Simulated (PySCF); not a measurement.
Compound: C₄H₄F₂.
InChI=1S/C4H4F2/c1-3-4(2,5)6/h1H,2H3

Computed with PySCF at PBE0/def2-SVPD, non-relativistic, on one gas-phase PBE0-D3(BJ)/def2-SVP geometry that isn't relaxed in the solvent. The solvent is an IEF-PCM continuum (van der Waals radii × 1.2), and excitations are vertical TDDFT with non-equilibrium linear response and a frozen core. The model holds no explicit solvent molecules, cavitation or dispersion.

Gas-phase singlets (H = HOMO, L = LUMO):

| state | E (eV) | λ (nm) | f | leading configurations |
| --- | --- | --- | --- | --- |
| S1 | 6.476 | 191 | 0.000 | H→L 82%, H-1→L+1 16% |
| S2 | 6.809 | 182 | 0.000 | H-1→L 51%, H→L+1 47% |
| S3 | 6.854 | 181 | 0.001 | H-1→L+1 81%, H→L 16% |
| S4 | 8.256 | 150 | 0.064 | H→L+2 89% |
| S5 | 8.341 | 149 | 0.049 | H-1→L+2 92% |

**Question.** How does the list change in chloroform (ε = 4.711)?

**Answer.** 
```
state  E (eV)  λ (nm)      f  leading configurations  change by rank (eV)
   S1   6.500     191  0.000    H→L 85%, H-1→L+1 13%               +0.024
   S2   6.830     182  0.000    H-1→L 51%, H→L+1 47%               +0.021
   S3   6.888     180  0.002    H-1→L+1 83%, H→L 14%               +0.034
   S4   8.256     150  0.093     H→L+2 85%, H→L+1 8%                0.000
   S5   8.371     148  0.073             H-1→L+2 92%               +0.030
```

**Question.** How do the frontier levels move from gas to chloroform?

**Answer.** 
```tsv
orbital	gas (eV)	solvent (eV)	change (eV)
LUMO+2	0.74	0.85	+0.11
LUMO+1	0.19	0.24	+0.05
LUMO	0.02	0.07	+0.05
HOMO	-8.73	-8.70	+0.03
HOMO-1	-8.80	-8.80	0.00
HOMO-2	-10.41	-10.42	-0.01
HOMO-3	-11.32	-11.24	+0.08
```

The HOMO–LUMO gap goes from 8.75 to 8.77 eV.

Of two timed runs behind this (TDDFT PBE0/def2-SVPD; inputs of 10 atoms), the shorter needed 24 s of wall time and the longer 83 s, on one thread of Arm Neoverse N1. The hosts were shared, so the times are rough.
